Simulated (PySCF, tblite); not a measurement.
Isomers of C5H9O (doublet state). Method: GFN2-xTB as coded in tblite; computed harmonic values from a numerical Hessian at the method's own geometry, unscaled. The method is semi-empirical: single wavenumbers can be off by several per cent or more. One conformer each. Open shells enter through the occupations alone, without spin polarisation, and single modes of such species can be off by tens of per cent.

Electronic energies: B3LYP/pcH-1 single points on the GFN2-xTB geometries (PySCF, gas phase).

```json
{"SMILES": "CCC[CH]C=O", "electronic energy, lowest = 0 (kJ/mol)": "0.0"}
{"SMILES": "COC[C@H]1[CH]C1", "electronic energy, lowest = 0 (kJ/mol)": "212.3"}
{"SMILES": "[CH2][C@H](O)CC=C", "electronic energy, lowest = 0 (kJ/mol)": "125.9"}
```

Q: How do GFN2-xTB zero-point energies change the relative energies?

A: 
| SMILES | ZPE (kJ/mol) | of it from modes above 1550 cm⁻¹ | electronic (kJ/mol) | with ZPE, lowest = 0 (kJ/mol) | lowest mode (cm⁻¹) | rings |
| --- | --- | --- | --- | --- | --- | --- |
| CCC[CH]C=O | 329.7 | 169.6 | 0.0 | 0.0 | 37 | 0 |
| [CH2][C@H](O)CC=C | 322.3 | 177.6 | 125.9 | 118.5 | 68 | 0 |
| COC[C@H]1[CH]C1 | 328.1 | 159.9 | 212.3 | 210.7 | 55 | 1 |

The zero-point energies span 7.4 kJ/mol, from `[CH2][C@H](O)CC=C` to `CCC[CH]C=O`. The order is unchanged.

Q: And how do the electronic energies of GFN2-xTB itself compare?

A: `CCC[CH]C=O` 0.0; `[CH2][C@H](O)CC=C` 122.3; `COC[C@H]1[CH]C1` 141.9 kJ/mol, lowest = 0. Against the energies above, taken from the same isomer `CCC[CH]C=O`, the largest difference is 70.4 kJ/mol.

Q: What do entropy and thermal enthalpy add at 298.15 K and 1 bar (rigid rotor, harmonic oscillator, one conformer each)?

A: 
| SMILES | point group | symmetry number | S (J/(mol K)) | H − H(0) (kJ/mol) | ZPE + H − H(0) − TS (kJ/mol) |
| --- | --- | --- | --- | --- | --- |
| CCC[CH]C=O | C1 | 1 | 366.0 | 22.40 | 243.0 |
| [CH2][C@H](O)CC=C | C1 | 1 | 367.0 | 23.70 | 236.6 |
| COC[C@H]1[CH]C1 | C1 | 1 | 354.9 | 21.45 | 243.7 |

S holds R ln(2S + 1) for the spin.

Wall time of the runs with 15 atoms in the input: PySCF (3 runs), 60 to 86 s each. They ran on one thread of Arm Neoverse N1 or Intel Xeon at 2.5 GHz. The hosts were shared, so the times are rough.
